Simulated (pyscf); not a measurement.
A first-order saddle from PySCF, ωB97X-D3(BJ)/def2-SVP:

```
Al
O 1 1.8460
H 2 0.9636 1 125.84
H 2 1.2279 3 120.81 1 -93.55
O 4 1.2279 2 134.18 3 123.16
H 5 0.9636 4 120.79 2 123.12
Cl 1 2.0982 2 114.88 3 134.26
Cl 1 2.0982 2 112.32 3 -6.16
```

Surface: singlet, charge 0. Lowest wavenumbers (cm⁻¹): 1080i, 140, 143, 175, 216.

Problem. Which two sides does it connect, and which bonds change?

Solution. water (H₂O) + HO–Al(Cl)–Cl ⇌ HO–Al(Cl)–Cl + water (H₂O), a four-centre exchange read from left to right: H–O, Al–O broken and Al–O, H–O formed. At ωB97M-D3(BJ)/def2-TZVP it lies -70.5 kJ/mol from the left side and -70.5 kJ/mol from the right (each side as separated species at their lowest minima found). On the reactant side the descent ends in an adduct with a Al–O contact, 121.8 kJ/mol under the separated species and 46.7 kJ/mol under the saddle at ωB97X-D3(BJ)/def2-TZVP. On the product side the descent ends in an adduct with a Al–O contact, 121.8 kJ/mol under the separated species and 46.8 kJ/mol under the saddle at ωB97X-D3(BJ)/def2-TZVP. At ωB97M-D3(BJ) the saddle lies under the separated reactants, which points to a path from their complex (located at ωB97X-D3(BJ) alone). At ωB97M-D3(BJ) the saddle lies under the separated products, which points to a path from their complex (located at ωB97X-D3(BJ) alone). What is counted as formed (Al–O) is already present as a longer contact in the reactant adduct; forming that adduct is a step of its own. What is counted as broken (Al–O) persists as a longer contact in the product adduct; parting that adduct is a step of its own. One saddle was located; it need not be the lowest between these sides.
